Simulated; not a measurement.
# Structure relaxation of SrTl2

Computed with an electronic-structure code, DFT PBE, scalar-relativistic, plane waves, PAW. Cutoff 420 eV, Γ-centred k mesh, Gaussian smearing, no spin polarisation in the final step.

SrTl2 was placed on the cuprite structure type (Pn-3m, No. 224), with Sr in place of O, Tl in place of Cu, at a guessed volume.

```
CELL_PARAMETERS angstrom
5.79807 0.00000 0.00000
0.00000 5.79807 0.00000
0.00000 0.00000 5.79807
ATOMIC_POSITIONS crystal
Sr 0.00000 0.00000 0.00000
Sr 0.50000 0.50000 0.50000
Tl 0.25000 0.25000 0.25000
Tl 0.25000 0.75000 0.75000
Tl 0.75000 0.75000 0.25000
Tl 0.75000 0.25000 0.75000
```

Steps on the 4×4×4 mesh (6 atoms). 11 of 11 steps are shown, and the free energy counts from the last. Trial steps that were taken back and renewals of the plane-wave basis can be among the rows.

```
step  ΔF (meV/atom) V (Å³/atom) P (GPa)
   1         1407.3        32.49    24.57
   2          821.8        37.47    14.29
   3          448.1        42.95     8.32
   4          218.0        49.09     3.97
   5          130.8        55.45     0.52
   6          129.3        56.56    -0.06
   7           63.5        56.56     1.94
   8           27.6        60.40     1.13
   9            2.2        66.71     0.25
  10            0.6        68.76     0.03
  11            0.0        68.76     0.03
```

A final relaxation ran on a 6×6×6 mesh. The relaxed crystal, Pn-3m (No. 224):

```cif
data_structure
_symmetry_space_group_name_H-M 'Pn-3m:1'
_symmetry_Int_Tables_number 224
_cell_length_a 7.4442
_cell_length_b 7.4442
_cell_length_c 7.4442
_cell_angle_alpha 90.000
_cell_angle_beta 90.000
_cell_angle_gamma 90.000
_cell_volume 412.54
loop_
_atom_site_label
_atom_site_type_symbol
_atom_site_symmetry_multiplicity
_atom_site_Wyckoff_symbol
_atom_site_fract_x
_atom_site_fract_y
_atom_site_fract_z
_atom_site_occupancy
Sr1 Sr 2 a 0.00000 0.00000 0.00000 1
Tl1 Tl 4 b 0.25000 0.25000 0.25000 1
```

```yaml
Volume_per_atom: 68.76 Å³
Density: 4.00 g/cm³
Energy_over_the_elements: 0.71 eV/atom
Gap_on_the_6×6×6_mesh: 0 eV (a metal)
```

Energies over the elements count from the elements' standard structures at the same level, with no empirical corrections.

The final run used a 6×6×6 mesh on its 6-atom cell and 0.10 eV smearing. The k mesh leaves about 4 meV/atom of noise in metals. Spin–orbit coupling is left out.

A structure relaxed within its symmetry needn't be a true minimum.

Cost: 3 runs of about 2.9 core-minutes in all, on Intel Xeon Platinum 8259CL (Skylake/Cascade Lake) (shared hosts).